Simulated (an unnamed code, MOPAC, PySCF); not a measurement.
Quantity: isomer energy relative to the lowest isomer of its set, in kcal/mol, for 25 gas-phase cases. Each level is set beside frozen-core CCSD(T)/cc-pVTZ (unnamed code) at the same geometry; that level has limits of its own, so these are differences and not errors against nature. The cases were drawn at random from main-group species without core potentials whose T1 diagnostic is under 0.02 (0.04 for open shells) and whose DFT solution showed no instability where it was tested. HF, MP2 and DFT values come from PySCF or the unnamed code, semi-empirical ones (differences of heats of formation) from MOPAC.

```tsv
case	reference level	PBE-D3(BJ)/def2-TZVP
`[H]/B=C/NC` against `C=CBN` (C–C–B–N torsion 180°)	77.9	73.2
`BCN=C` against `C=CBN` (C–C–B–N torsion 180°)	54.9	53.9
`C[SiH]=C=N` against `N#CC[SiH3]`	37.3	26.8
`C1N[SiH2]N1` against `C=N[SiH2]N`	10.6	8.17
`C=[si]1cn1` against `C=[SiH]C#N`	41.9	35.0
`C=N[SiH]=C` (C–N–Si–C torsion 47°) against `N#CC[SiH3]`	32.4	25.9
`B=NC#C` against `C#CB=N`	17.5	12.9
`B=NCC` against `C=CBN` (C–C–B–N torsion 180°)	14.6	13.6
`CCOC` (C–C–O–C torsion 72°) against `CCCO` (C–C–C–O torsion -180°, C–C–O–H torsion 180°)	9.65	8.59
`C=[SiH][SiH3]` against `C[SiH]=[SiH2]`	2.81	4.47
`B/C=N/C` against `C=CBN` (C–C–B–N torsion 180°)	56.7	55.7
`C#CN[SiH3]` against `N#CC[SiH3]`	30.5	28.2
`B1CCN1` against `C=CBN` (C–C–B–N torsion 180°)	14.0	11.6
`N/C=[SiH]\N` against `C=N[SiH2]N`	34.1	25.2
`[H]/N=[SiH]/N=C` (C–N–Si–N torsion 59°) against `N#C[SiH2]N`	42.6	32.8
`N=C=BN` against `N#CBN`	65.3	54.5
`N=C=N[SiH3]` against `N#C[SiH2]N`	19.8	8.12
`B/C=C\N` against `C=CBN` (C–C–B–N torsion 180°)	36.6	30.8
`[C]1=CC1` against `[CH]1C=C1`	8.18	9.50
`O[Si](O)=[SiH2]` (H–O–Si–Si torsion -19°, Si–Si–O–H torsion -165°) against `O=[SiH]O[SiH3]` (O–Si–O–Si torsion 1°)	29.2	23.8
`BN=C=N` against `N#CBN`	36.9	24.7
`N=C=[SiH]N` against `N#C[SiH2]N`	53.2	40.4
`[H]/N=C\[SiH]=N\[H]` (N–C–Si–N torsion 0°) against `N#C[SiH2]N`	52.8	43.2
`[H]/N=B/N=C` against `N#CBN`	30.5	23.2
`C#C[SiH2]N` against `N#CC[SiH3]`	8.03	9.53
```

Q: How far do PBE and the other levels lie from the reference level over this set, and where does PBE do worst and best?

A: 
```
level                    cases  mean signed difference  mean absolute difference  largest
-----------------------  -----  ----------------------  ------------------------  -------
B3LYP-D3(BJ)/def2-TZVP      19                   -2.25                      2.85    -8.08
M06-2X/def2-TZVP             4                   -2.41                      2.59    -5.08
PBE-D3(BJ)/def2-TZVP        25                   -5.35                      5.71    -12.7
r2SCAN-D4/def2-TZVP          4                   -5.53                      6.15    -11.0
frozen-core MP2/cc-pVTZ     25                   +1.10                      1.86    +5.44
B3LYP/3-21G                 19                   -0.18                      4.82    +15.9
B3LYP/6-311+G**             19                   -2.29                      2.83    -7.50
B3LYP/6-31G*                19                   -4.38                      5.11    -11.3
B3LYP/LANL2DZ                7                   -1.03                      6.36    +15.8
BP86/6-31G*                 19                   -6.82                      7.06    -14.4
M06-2X/6-31G*               19                   -3.31                      4.10    -7.91
PBE/6-31G*                  19                   -7.20                      7.55    -14.9
SVWN5/6-31G*                19                   -9.23                      9.93    -18.3
frozen-core MP2/6-31G*      18                   +0.61                      4.36    +14.7
HF/3-21G                    18                   +7.64                      8.80    +24.7
HF/6-31G*                   18                   +1.97                      5.98    +15.4
HF/STO-3G                   18                   +8.13                      20.7    +47.3
HF/cc-pVTZ                  25                   +3.54                      4.83    +14.6
AM1                         19                   +0.51                      8.87    +25.4
PM3                         19                   -3.99                      10.5    +27.4
PM6                         19                   +0.26                      9.12    +25.6
PM7                         19                   -6.74                      16.7    +66.5
```
PBE-D3(BJ)/def2-TZVP lies farthest off for `N=C=[SiH]N` against `N#C[SiH2]N` (-12.7 kcal/mol); `BN=C=N` against `N#CBN` (-12.2 kcal/mol); `N=C=N[SiH3]` against `N#C[SiH2]N` (-11.7 kcal/mol). It lies closest for `B/C=N/C` against `C=CBN` (C–C–B–N torsion 180°) (-0.95 kcal/mol); `B=NCC` against `C=CBN` (C–C–B–N torsion 180°) (-1.01 kcal/mol); `BCN=C` against `C=CBN` (C–C–B–N torsion 180°) (-1.01 kcal/mol).
